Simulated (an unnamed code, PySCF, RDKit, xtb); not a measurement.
# Which structure has the formula CH2BO+?, part 2 of 2

Only the formula CH2BO+ is given (charge +1). Aim: find the structure of lowest free energy at 298.15 K, then its properties.

xtb, the unnamed code and PySCF; isolated molecules. Earlier steps stand in the parts before.

## 13. Frequencies after a tight-binding relaxation (GFN2-xTB)

start.xyz

```xyz
5
c325a
C      1.230949     1.803863     0.224644
B     -0.079448     0.984308     0.712218
O      2.130441     2.366402    -0.109770
H     -0.806062     1.604943     1.432556
H     -0.145843    -0.132360     0.287161
```

Launch:

```bash
xtb start.xyz --gfn 2 --ohess tight --chrg 1
```

Log, cut to the lines that bear on the results:

```text
* xtb version 6.7.1
[...]
          :  # basis functions                  14          :
[...]
          :  # electrons                        14          :
[...]
          :  Hamiltonian                  GFN2-xTB          :
[...]
          :  net charge                          1          :
          :  unpaired electrons                  0          :
[...]
   *** convergence criteria satisfied after 11 iterations ***
[...]
   *** GEOMETRY OPTIMIZATION CONVERGED AFTER 9 ITERATIONS ***
[...]
   *** convergence criteria satisfied after 3 iterations ***
[...]
         ::                     SUMMARY                     ::
         :::::::::::::::::::::::::::::::::::::::::::::::::::::
         :: total energy              -7.908440423058 Eh    ::
         :: gradient norm              0.000040543120 Eh/a0 ::
         :: HOMO-LUMO gap              2.166635677959 eV    ::
         ::.................................................::
         :: SCC energy                -8.030121388517 Eh    ::
         :: -> isotropic ES            0.156396392640 Eh    ::
         :: -> anisotropic ES         -0.013144512813 Eh    ::
         :: -> anisotropic XC          0.001555255416 Eh    ::
         :: -> dispersion             -0.000925325690 Eh    ::
         :: repulsion energy           0.121680965459 Eh    ::
         :: add. restraining           0.000000000000 Eh    ::
         :: total charge               1.000000000000 e     ::
         :::::::::::::::::::::::::::::::::::::::::::::::::::::
[...]
         7        2.0000           -0.7173406             -19.5198 (HOMO)
         8                         -0.6377182             -17.3532 (LUMO)
[...]
     #   Z          covCN         q      C6AA      α(0)
     1   6 C        1.760     0.301    24.452     7.996
     2   5 B        2.783     0.243    17.695     7.033
     3   8 O        0.856     0.178    12.932     4.821
     4   1 H        0.939     0.139     1.464     1.892
     5   1 H        0.939     0.139     1.464     1.892
[...]
          | TOTAL ENERGY               -7.908440423058 Eh   |
          | TOTAL ENTHALPY             -7.877264666426 Eh   |
          | TOTAL FREE ENERGY          -7.905539027138 Eh   |
          | GRADIENT NORM               0.000040610233 Eh/α |
[...]
```

## 14. Electronic excitations (TD-PBE0/def2-SVPD)

An in-house driver calls PySCF's response routines at TD-PBE0/def2-SVPD; it has no typed input.

Log:

```text
coarse grid: 4504 points
cycle   1  E = -138.6221840211  dE =  6.228e-01  |g| = 6.160e-01  |ddm| = 2.488e+00
cycle   2  E = -138.2290284705  dE =  3.932e-01  |g| = 1.585e+00  |ddm| = 1.379e+00
cycle   3  E = -138.7156567901  dE = -4.866e-01  |g| = 8.934e-02  |ddm| = 9.993e-01
cycle   4  E = -138.7177209158  dE = -2.064e-03  |g| = 2.150e-02  |ddm| = 1.364e-01
cycle   5  E = -138.7178166952  dE = -9.578e-05  |g| = 3.645e-03  |ddm| = 2.877e-02
cycle   6  E = -138.7178205448  dE = -3.850e-06  |g| = 8.040e-04  |ddm| = 5.548e-03
final grid: 44368 points
cycle   7  E = -138.7459804513  dE =  9.493e-06  |g| = 1.244e-02  |ddm| = 3.327e-02
cycle   8  E = -138.7458458973  dE =  1.346e-04  |g| = 2.960e-02  |ddm| = 2.601e-02
cycle   9  E = -138.7460100595  dE = -1.642e-04  |g| = 4.708e-04  |ddm| = 1.793e-02
cycle  10  E = -138.7460101275  dE = -6.798e-08  |g| = 5.829e-05  |ddm| = 7.719e-04
cycle  11  E = -138.7460101284  dE = -9.314e-10  |g| = 2.024e-05  |ddm| = 8.866e-05
converged SCF energy = -138.7460101284

Static polarisability (au): isotropic 22.347, principal 16.027 19.353 31.661

Singlet excitations
state   eV       nm        f      main configurations
  1   4.7395    261.6   0.00000   H->L 0.99
  2   6.1723    200.9   0.01238   H-1->L 0.99
  3   7.9762    155.4   0.14834   H->L+1 0.91
  4   8.3117    149.2   0.00000   H-3->L 0.93
  5   8.9266    138.9   0.04276   H-1->L+1 0.97
  6   9.2551    134.0   0.10514   H-2->L 0.69, H-3->L+1 0.23
  7   9.3738    132.3   0.00000   H->L+2 0.96
  8  10.0965    122.8   0.00000   H-2->L+1 0.98

Triplet excitations (Tamm-Dancoff, eV): 4.1188 5.1503 6.7905
```

The roots found:

| excited state | energy (eV) | strength |
| --- | --- | --- |
| 1 | 4.739 | 0.0000 |
| 2 | 6.172 | 0.0124 |
| 3 | 7.976 | 0.1483 |
| 4 | 8.312 | 0.0000 |
| 5 | 8.927 | 0.0428 |
| 6 | 9.255 | 0.1051 |
| 7 | 9.374 | 0.0000 |
| 8 | 10.097 | 0.0000 |

## 15. NMR shieldings (GIAO PBE0/pcSseg-1)

An in-house driver calls PySCF's response routines at GIAO PBE0/pcSseg-1; it has no typed input.

Log:

```text
coarse grid: 4504 points
cycle   1  E = -138.7076637225  dE =  6.358e-01  |g| = 6.323e-01  |ddm| = 1.840e+00
cycle   2  E = -138.2914754078  dE =  4.162e-01  |g| = 1.643e+00  |ddm| = 1.049e+00
cycle   3  E = -138.8014599964  dE = -5.100e-01  |g| = 8.571e-02  |ddm| = 6.628e-01
cycle   4  E = -138.8032125640  dE = -1.753e-03  |g| = 2.429e-02  |ddm| = 7.796e-02
cycle   5  E = -138.8033225044  dE = -1.099e-04  |g| = 3.687e-03  |ddm| = 1.613e-02
cycle   6  E = -138.8033259077  dE = -3.403e-06  |g| = 9.531e-04  |ddm| = 3.263e-03
final grid: 44368 points
cycle   7  E = -138.8318778921  dE =  1.222e-05  |g| = 1.369e-02  |ddm| = 1.288e-02
cycle   8  E = -138.8317210913  dE =  1.568e-04  |g| = 3.257e-02  |ddm| = 1.830e-02
cycle   9  E = -138.8319120729  dE = -1.910e-04  |g| = 5.575e-04  |ddm| = 1.289e-02
cycle  10  E = -138.8319121631  dE = -9.012e-08  |g| = 6.713e-05  |ddm| = 5.123e-04
cycle  11  E = -138.8319121644  dE = -1.305e-09  |g| = 2.330e-05  |ddm| = 7.772e-05
cycle  12  E = -138.8319121645  dE = -1.318e-10  |g| = 7.556e-06  |ddm| = 1.969e-05
converged SCF energy = -138.8319121645

GIAO shielding tensors (ppm)
atom      isotropic    diamagn.    paramagn.     s11        s22        s33       span
  0 C       21.996     262.733    -240.738   -115.939    -76.123    258.049    373.988
  1 B       19.708     194.235    -174.527   -114.096     49.309    123.912    238.008
  2 O     -123.642     394.939    -518.582   -301.324   -283.557    213.955    515.280
  3 H       23.380      24.270      -0.890     19.744     24.791     25.606      5.861
  4 H       23.380      25.846      -2.466     19.744     24.791     25.606      5.861
```

Isotropic shieldings, averaged over atoms that the bond graph makes equivalent (absolute, not shifts):

| atoms | shielding (ppm) |
| --- | --- |
| C1 | 22.0 |
| B2 | 19.7 |
| O3 | -123.6 |
| H4, H5 | 23.38 |

## 16. One electron fewer at the same geometry (PBE0/def2-TZVPD)

input.yaml

```yaml
crystal:
  periodic: [false, false, false]
  atoms:
    - {symbol: C, position_ang: [1.230949, 1.803863, 0.224644]}
    - {symbol: B, position_ang: [-0.079448, 0.984308, 0.712218]}
    - {symbol: O, position_ang: [2.130441, 2.366402, -0.109770]}
    - {symbol: H, position_ang: [-0.806062, 1.604943, 1.432556]}
    - {symbol: H, position_ang: [-0.145843, -0.132360, 0.287161]}
basis:
  gaussian:
    orbitals: def2-TZVPD
total_charge: 2
magnetization:
  spin_polarized: true
  initial_magnetization: 1
hamiltonian:
  xc: pbe0
```

Launch:

```bash
dft run input.yaml --threads 1 --pin off --max-ram 2610MiB --events-out events.jsonl --progress --plain --runs-dir runs
```

Log:

```text
Warning: RAYON_NUM_THREADS=1 ignored (pool sized by the plan → 1); use --threads N
[... 2 set-up lines as earlier in the session ...]
  parameter a = 0.25
  parameter kappa = 0.804
  parameter beta = 0.06672455060314922
  exchange = (1 - a)*pbe_x(kappa = kappa, mu = beta*pi^2/3) + a*exact_x
  correlation = pbe_c(beta = beta)
625 factors; their error is unknown
mean field evaluation 1: about -3737.6981 eV, gradient 7.6e1 eV
mean field evaluation 2: about -3555.0243 eV, gradient 1.5e2 eV
mean field evaluation 4: about -3758.0670 eV, gradient 1.3e1 eV
mean field evaluation 8: about -3758.9340 eV, gradient 2.4e-1 eV
mean field evaluation 16: about -3758.9416 eV, gradient 2.5e-4 eV
mean field -3758.94163973 eV, -138.1385573578 hartree, gradient 6.4e-5 eV, S^2 0.760904; 0 other end points of the search recorded, 0 dependent functions left out
reference -3758.94166438 eV, -138.1385582640 hartree; 10, 9 occupied and 122, 123 virtual orbitals, 625 factors
Total energy: -3758.94166438 eV, -138.1385582640 hartree
```

It took 7.5 s on 1 thread of AMD EPYC (Zen 3), shared host.

Difference from the parent: 20.77 eV.

## 17. One electron more at the same geometry (PBE0/def2-TZVPD)

input.yaml

```yaml
crystal:
  periodic: [false, false, false]
  atoms:
    - symbol: C
      position_ang: [1.230949, 1.803863, 0.224644]
    - symbol: B
      position_ang: [-0.079448, 0.984308, 0.712218]
    - symbol: O
      position_ang: [2.130441, 2.366402, -0.109770]
    - symbol: H
      position_ang: [-0.806062, 1.604943, 1.432556]
    - symbol: H
      position_ang: [-0.145843, -0.132360, 0.287161]
basis:
  gaussian: {orbitals: def2-TZVPD}
magnetization: {spin_polarized: true, initial_magnetization: 1}
hamiltonian: {xc: pbe0}
scf: {lower_state_search: off}
```

Launch:

```bash
dft run input.yaml --threads 1 --pin off --max-ram 2610MiB --events-out events.jsonl --progress --plain --runs-dir runs
```

Log, cut to the lines that bear on the results:

```text
Warning: RAYON_NUM_THREADS=1 ignored (pool sized by the plan → 1); use --threads N
[... 2 set-up lines as earlier in the session ...]
[...]
625 factors; their error is unknown
[...]
mean field -3788.24041455 eV, -139.2152674733 hartree, gradient 2.7e-6 eV, S^2 0.753457; 0 other end points of the search recorded, 0 dependent functions left out
reference -3788.24044727 eV, -139.2152686755 hartree; 11, 10 occupied and 121, 122 virtual orbitals, 625 factors
Total energy: -3788.24044727 eV, -139.2152686755 hartree
Checks for a lower state left out: stability, starts, cluster_reference, orbital_swaps, neighbouring_geometries, increment
```

Run time: 4.2 s. Hardware: 1 thread of AMD EPYC (Zen 3), shared host.

Parent less the species with the added electron: 8.53 eV.

## 18. The triplet at the same geometry (PBE0/def2-TZVPD)

input.yaml

```yaml
crystal:
  periodic: [false, false, false]
  atoms:
    - {symbol: C, position_ang: [1.230949, 1.803863, 0.224644]}
    - {symbol: B, position_ang: [-0.079448, 0.984308, 0.712218]}
    - {symbol: O, position_ang: [2.130441, 2.366402, -0.109770]}
    - {symbol: H, position_ang: [-0.806062, 1.604943, 1.432556]}
    - {symbol: H, position_ang: [-0.145843, -0.132360, 0.287161]}
basis:
  gaussian:
    orbitals: def2-TZVPD
magnetization:
  spin_polarized: true
  initial_magnetization: 2
hamiltonian:
  xc: {name: PBE0}
total_charge: 1
```

Launch:

```bash
dft run input.yaml --threads 1 --pin off --max-ram 2610MiB --events-out events.jsonl --progress --plain --runs-dir runs
```

Log, cut to the lines that bear on the results:

```text
Warning: RAYON_NUM_THREADS=1 ignored (pool sized by the plan → 1); use --threads N
[... 7 set-up lines as earlier in the session ...]
625 factors; their error is unknown
mean field evaluation 1: about -3763.3567 eV, gradient 5.4e1 eV
mean field evaluation 2: about -3665.3609 eV, gradient 1.3e2 eV
mean field evaluation 4: about -3774.8799 eV, gradient 1.0e1 eV
mean field evaluation 8: about -3775.3316 eV, gradient 6.0e-2 eV
mean field evaluation 16: about -3775.3441 eV, gradient 1.9e-4 eV
mean field -3775.34405601 eV, -138.7413350381 hartree, gradient 7.3e-5 eV, S^2 2.009799; 0 other end points of the search recorded, 0 dependent functions left out
reference -3775.34408589 eV, -138.7413361362 hartree; 11, 9 occupied and 121, 123 virtual orbitals, 625 factors
Total energy: -3775.34408589 eV, -138.7413361362 hartree
```

Wall time 7.5 s (1 thread of AMD EPYC (Zen 3), shared host).

It lies 4.36 eV above the singlet.

## 19. Stability of the closed-shell solution (PBE0/def2-SVP)

mol.xyz

```xyz
5

C      1.230949     1.803863     0.224644
B     -0.079448     0.984308     0.712218
O      2.130441     2.366402    -0.109770
H     -0.806062     1.604943     1.432556
H     -0.145843    -0.132360     0.287161
```

input.py

```python
from pyscf import gto, dft

mol = gto.M(
    atom='mol.xyz',
    charge=1,
    spin=0,
    verbose=3,
    max_memory=1860,
    basis='def2-svp',
)

mf = dft.RKS(mol, xc='pbe0')
mf = mf.density_fit(auxbasis='def2-universal-jkfit')
mf.max_cycle = 100
mf.grids.level = 3
mf.kernel()
if not mf.converged:
    mf = mf.newton().run(mf.mo_coeff, mf.mo_occ)

e_final = mf.e_tot
print('E = %.10f Eh' % e_final)
mo_i, mo_e, stable_i, stable_e = mf.stability(internal=True, external=True, return_status=True)
print('stable: internal', stable_i, 'external', stable_e)
```

Launch:

```bash
OMP_NUM_THREADS=1 python input.py
```

Log:

```text
converged SCF energy = -138.740733617497
E = -138.7407336175 Eh
<class 'pyscf.df.df_jk.DFRKS'> wavefunction is stable in the internal stability analysis
<class 'pyscf.df.df_jk.DFRKS'> wavefunction is stable in the real -> complex stability analysis
<class 'pyscf.df.df_jk.DFRKS'> wavefunction is stable in the RHF/RKS -> UHF/UKS stability analysis
stable: internal True external True
```

## 20. Summary of results

What follows sums up all 2 parts.

| quantity | value |
| --- | --- |
| lowest structure found | B[C+]=O, singlet, C2v |
| next finalist | B1[CH+]O1, singlet, 16.5 kcal/mol higher in G |
| share at equilibrium, among the finalists | 100.0 % |
| funnel | 20 starts, 11 minima at GFN2-xTB, 11 screening runs, 3 relaxed, 3 ranked |
| harmonic wavenumbers, lowest and highest (PBE0-D3(BJ)/def2-SVP) | 307 and 2832 cm⁻¹ |
| rotational constants, same geometry | 7.018, 0.2969, 0.2848 cm⁻¹ |
| HOMO energy (PBE0/def2-TZVPD) | -17.76 eV |
| LUMO energy (PBE0/def2-TZVPD) | -10.97 eV |
| HOMO–LUMO gap (PBE0/def2-TZVPD) | 6.79 eV |
| lowest excitation (TD-PBE0/def2-SVPD) | 4.74 eV (f = 0.000) |
| strongest of the states computed, same level | 7.98 eV (f = 0.148) |
| lowest triplet excitation, same level, Tamm-Dancoff | 4.12 eV |
| vertical ionisation energy | 20.77 eV |
| vertical recombination energy (electron added) | 8.53 eV |
| vertical triplet less singlet | +4.36 eV |

What this shows: The lowest structure found is `B[C+]=O`. Among the finalists first place is clear (16.5 kcal/mol); structures outside the list aren't covered. GFN2-xTB, HF/STO-3G, r2SCAN-D4/def2-SVP, PBE0-D3(BJ)/def2-SVP, HF/def2-TZVPP and MP2/def2-TZVPP already put its bonding pattern lowest among the structures in one piece. A large T1 diagnostic among the finalists warns that one reference determinant may not suffice. It concerns: the finalist [CH2+]B=O (singlet). The search is not exhaustive (a finite list of starts, one conformer a finalist), so a lower isomer can't be ruled out.
